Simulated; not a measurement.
Basis-set extrapolation for C4H3Cl, SMILES `ClC=C1C=C1` (PBE0-D4/def2-TZVP geometry, frozen core). Multiplicity 1, RHF reference.

```
                      def2-TZVPP   def2-QZVPP
                 HF  -612.658978  -612.678279
    MP2 correlation    -0.801171    -0.860520
CCSD(T) correlation    -0.876378      not run
```

Energies in hartree. Use E(X) = E(∞) + A·exp(−7.88·√X) for Hartree–Fock and E(X) = E(∞) + B·X^(−2.97) for correlation, with X = 3 and 4, and add CCSD(T) minus MP2 of the smaller set to the MP2 limit.

Problem. What is the CCSD(T) energy at the basis-set limit?

Solution. HF limit: -612.678279 + (-0.019301) × 0.13774 = -612.68094. MP2 limit: -0.860520 + (-0.059349) × 0.74074 = -0.90448. Higher-order term: -0.876378 − (-0.801171) = -0.07521. Total: -613.66063 hartree, 328.9 kJ/mol below CCSD(T)/def2-TZVPP.

Wall times of runs on this molecule (8 atoms): PBE0-D4/def2-TZVPP single point, 2.6 s; PBE0-D4/def2-TZVP vibrational analysis, 2 min. They ran on 2 threads of Arm Neoverse V2. The hosts were shared, so the times are rough. The program was a development build.
